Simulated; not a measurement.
Reaction: C3H3 (SMILES C1C[C]=1, doublet) → C3H3 (SMILES [CH]=C=C, doublet)
Each species at its own B3LYP-D3(BJ)/def2-TZVP minimum.

Total energies in hartree. Open shells are spin-unrestricted; no spin-orbit coupling. Cores are frozen in correlated methods. No relativity. The UHF reference of C3H3 ([C]1=CC1, doublet) is spin-contaminated (<S^2> up to 0.14 over the pure value in the sets run). The UHF reference of C3H3 ([CH]=C=C, doublet) is spin-contaminated (<S^2> up to 0.21 over the pure value in the sets run).

```csv
species,HF/aug-cc-pVTZ,CCSD(T)/aug-cc-pVTZ,HF/aug-cc-pVQZ,CCSD(T)/aug-cc-pVQZ,CCSD(T)/aug-cc-pVDZ,CCSDT(Q)/aug-cc-pVDZ
"1: C3H3 (SMILES [C]1=CC1, doublet)",-115.21645,-115.72250,-115.22312,-115.75021,-115.62009,-115.62261
"2: C3H3 (SMILES [CH]=C=C, doublet)",-115.29437,-115.78525,-115.30088,-115.81305,-115.67995,-115.68265
```

### Question
Work out the isomerisation energy (enthalpy at 298 K, B3LYP-D3(BJ) rigid-rotor harmonic-oscillator terms) in kcal/mol: take Hartree-Fock from aug-cc-pVQZ, extrapolate the CCSD(T) correlation energy as X^-3 (X = 3, 4), and add CCSDT(Q) - CCSD(T) in aug-cc-pVDZ. The further terms named in the bracket sum to -0.00131 hartree. 1 hartree = 627.51 kcal/mol.

### Answer

Species 1: correlation (64·(-0.52709) - 27·(-0.50605))/37 = -0.54244; step -0.00252; E1 = -115.22312 + (-0.54244) + (-0.00252) = -115.76808
Species 2: correlation (64·(-0.51217) - 27·(-0.49088))/37 = -0.52771; step -0.00270; E2 = -115.30088 + (-0.52771) + (-0.00270) = -115.83129
-1·E1 +1·E2 -0.00131 = -0.06452 hartree = -40.5 kcal/mol.
